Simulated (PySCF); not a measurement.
# Removing an electron from isoxazole

Compound: isoxazole, C3H3NO.
Z-matrix (Å and degrees, PBE0-D3(BJ)/def2-SVP geometry), rows numbered from 1:
```
C 
C   1  1.4216
N   2  1.3073  1  111.78
O   3  1.3609  2  105.85  1     0.00
C   4  1.3326  3  109.87  2     0.02
H   1  1.0862  2  128.94  3  -179.98
H   2  1.0900  1  128.98  3  -180.00
H   5  1.0882  1  133.82  2  -179.96
```

Level: CAM-B3LYP/def2-SVPD (PySCF). Frontier orbitals with their largest atomic shares (Löwdin; up to four atoms above 4 %):

```csv
orbital,ε (eV),main atoms
HOMO−3,-12.89,"O4 56 %, C1 10 %, C5 9 %, N3 9 %"
HOMO−2,-10.40,"N3 65 %, O4 13 %, C2 12 %, C1 4 %"
HOMO−1,-10.26,"C2 30 %, O4 29 %, N3 16 %, C1 16 %"
HOMO,-9.26,?
LUMO,0.54,"C5 24 %, N3 22 %, O4 18 %, C2 15 %"
LUMO+1,1.43,"C5 24 %, C1 23 %, C2 14 %, H8 13 %"
LUMO+2,2.03,"C2 20 %, H8 20 %, H7 18 %, C5 14 %"
```

Q: What vertical ionisation energy does ΔSCF give, and how far is −ε(HOMO) from it?

A: ΔSCF: 10.29 eV (993 kJ/mol; threshold wavelength 120 nm); ⟨S²⟩ of the doublet left behind is 0.779, against 0.75 for a pure doublet. −ε(HOMO) is 9.26 eV, 1.03 eV below it. In exact Kohn–Sham theory the two would be equal; CAM-B3LYP (range-separated hybrid) falls short of its own ΔSCF value by 10 %. Holes in the HOMO−1 and HOMO−2 were tried too where these lie within 1.2 eV of the HOMO; the lowest converged state counts.

Q: On which atoms does the HOMO lie?

A: C5 (aromatic CH next to a ring oxygen) 28 %, C1 (aromatic CH carbon) 26 %, N3 (pyridine-type nitrogen) 25 %, O4 (ring oxygen) 8 %, so no atom holds as much as 40 %. The HOMO−1 lies 1.00 eV lower.

Q: Shift the occupied levels rigidly so that −ε(HOMO) equals the ΔSCF value. What binding energies result?

A: The shift is +1.03 eV: HOMO 10.29, HOMO−1 11.29, HOMO−2 11.43, HOMO−3 13.92 eV. A rigid shift is only a rough guide to the deeper ionisations.

Q: How many of the 10 lowest singlet excitations (vertical TDDFT, same level) lie below the ionisation energy?

A: All 10; they run from 6.58 to 8.88 eV.

Q: With α = 41.8 au, estimate the like-pair dispersion coefficient by London's formula C6 = (3/4)α²I.

A: I = 0.3783 Eh, so C6 ≈ 497 au, a rough estimate.

Isolated species at its PBE0-D3(BJ)/def2-SVP geometry, gas phase.

Timing: the TDDFT CAM-B3LYP/def2-SVPD run behind this (8 atoms in its input) needed 35 s (wall time) on one thread (processor not recorded).
